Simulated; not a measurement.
Program: an electronic-structure code. Geometries: PBE0-D4/def2-TZVP. ΔE: electronic, gas phase. CBS: MP2 limit from def2 TZ/QZ plus the TZ coupled-cluster correction, frozen cores. This one scheme is used for every species. Functionals use def2-TZVPP. Each species was taken in one conformer, which may not be the lowest.

Consider the substitution at a C–F bond: `CC(F)CO` + NH₃ → `CC(N)CO` + H–F.

`CC(F)CO`:

Cartesian coordinates in Å:
```
C 0.991 -1.148 0.129
C 0.157 -0.065 -0.497
F -0.848 -0.657 -1.273
C -0.532 0.830 0.505
O -1.302 1.828 -0.113
H 1.410 -1.800 -0.639
H 0.389 -1.755 0.809
H 1.818 -0.710 0.693
H 0.747 0.548 -1.188
H 0.221 1.337 1.114
H -1.142 0.205 1.175
H -1.909 1.388 -0.716
```

NH₃:

```xyz
4

N    -0.199   -0.150   -0.132
H     0.584   -0.728    0.151
H     0.172    0.583   -0.723
H    -0.557    0.295    0.704
```

`CC(N)CO`:

Z-matrix (Å, degrees):
```
C
C 1 1.516
H 1 1.092 2 110.6
H 1 1.092 2 110.5 3 -119.8
H 1 1.094 2 111.1 3 119.7
N 2 1.462 1 109.3 3 -179.7
C 2 1.526 1 111.8 3 62.4
H 2 1.101 1 108.7 3 -56.5
H 6 1.013 2 111.2 1 164.4
H 6 1.011 2 111.4 1 44.3
O 7 1.403 2 111.3 1 65.2
H 7 1.102 2 109.0 1 -172.3
H 7 1.093 2 110.2 1 -54.6
H 11 0.969 7 104.5 2 38.9
```

H–F:

```xyz
2

F     0.114   -0.432   -0.111
H    -0.114    0.432    0.111
```

CCSD(T)/CBS gives -6.9 kJ/mol.

Another level gave +2.9 kJ/mol. Which?
A. B97M-V/def2-TZVPP
B. PBE0-D4/def2-TZVPP
C. HF/def2-TZVPP
D. r2SCAN0/def2-TZVPP

D. r2SCAN0 2.9, B97M-V 10.1, HF/def2-TZVPP 19.0, PBE0-D4 -3.1 kJ/mol.

Largest T1 diagnostic among the species: 0.010.

From BLYP to BHLYP (50 % exact exchange), in def2-TZVPP and without D4, ΔE moves by −6.8 kJ/mol. Leaving LDA and LC-ωPBE aside and taking each functional with its dispersion term where it has one, the values, not all of them listed here, spread over 17.2 kJ/mol, from PBE-QIDH to B97M-V. LDA lies −13.8 kJ/mol from PBE without D4. The D4 term adds −8.6 kJ/mol with B3LYP and −4.6 kJ/mol with PBE0; it sums over pairs of atoms, weighted by their polarisabilities, and B3LYP, whose exchange is more repulsive, gets the larger term.

CCSD(T)/CBS has its own doubt, a few kJ/mol and more with outer-core shells, so smaller differences from it don't rank the levels.

B3LYP here is the variant with VWN-RPA as its local correlation; programs differ in this.

Wall-clock times of runs on species here (2 to 14 atoms): PBE0-D4/def2-TZVPP single point (4 runs), 0.15 to 3.4 s each; LC-wPBE/def2-TZVPP single point (3 runs), 0.75 to 3.1 s each; B97M-V/def2-TZVPP single point (4 runs), 0.45 to 12 s each; PBE0-D4/def2-TZVP relaxation (4 runs), 0.76 to 33 s each; PBE0-D4/def2-TZVP vibrational analysis (4 runs), 1.2 s to 3.3 min each; CCSD(T)/def2-TZVPP single point (4 runs), 0.25 s to 5.1 min each. They ran on 2 to 4 threads of AMD EPYC 7R13 or Arm Neoverse V2 (where recorded). Some hosts were shared, so the times are rough. The program was a development build.
